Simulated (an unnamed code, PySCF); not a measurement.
Molecule: CH$_{7}$ClNSi$_{2}$, net charge 0, doublet state. It need not be the lowest isomer of its formula. SMILES: C[Si](Cl)N[SiH3]
Coordinates optimised at B3LYP-D3(BJ)/def2-TZVP (unnamed code):
```xyz
12

Si     0.4982     0.5398    -0.4798
C      1.2587    -1.0752    -1.0589
Cl     1.6093     1.2786     1.1369
N     -1.1158     0.2294     0.0437
Si    -2.1099    -1.1772    -0.1984
H      0.7065    -1.4808    -1.9086
H      2.2923    -0.9154    -1.3650
H      1.2475    -1.8071    -0.2467
H     -1.5591     0.9840     0.5506
H     -3.4991    -0.8158     0.1613
H     -1.6708    -2.3205     0.6371
H     -2.0543    -1.6115    -1.6134
```
Charge 0, spin multiplicity 2.


Property: enthalpy of formation at 298 K (from the atomisation energy, B3LYP-D3(BJ)/def2-TZVP harmonic zero-point and thermal terms from PySCF, and the atoms' enthalpies of formation in the G2/97 table, which holds older values for B and Si; no spin-orbit terms, and no core term in the frozen-core levels), in kcal/mol. Correlated levels leave the core frozen unless marked. Open shells are spin-unrestricted. Spin-orbit coupling is left out. No relativistic terms. The coupled-cluster limit lacks core correlation, which all-electron functionals hold. CBS marks a two-point X^-3 extrapolation of the correlation energy; Hartree-Fock from the larger set.

| level | program | enthalpy of formation at 298 K (kcal/mol) |
|---|---|---|
| PBE-D3(BJ)/def2-TZVPD | unnamed code + dftd3 | -46.4 |
| PBE0-D4/def2-TZVP | unnamed code + dftd4 | -36.0 |
| r2SCANh/def2-TZVPD | unnamed code | -35.1 |
| r2SCAN0-D4/def2-TZVPD | unnamed code + dftd4 | -31.3 |

What does CCSD(T)/CBS(cc-pV(T+d)Z,cc-pV(Q+d)Z) (unnamed code) give?

-40.9 kcal/mol, so r2SCAN0-D4/def2-TZVPD differs from it by 9.6 kcal/mol.
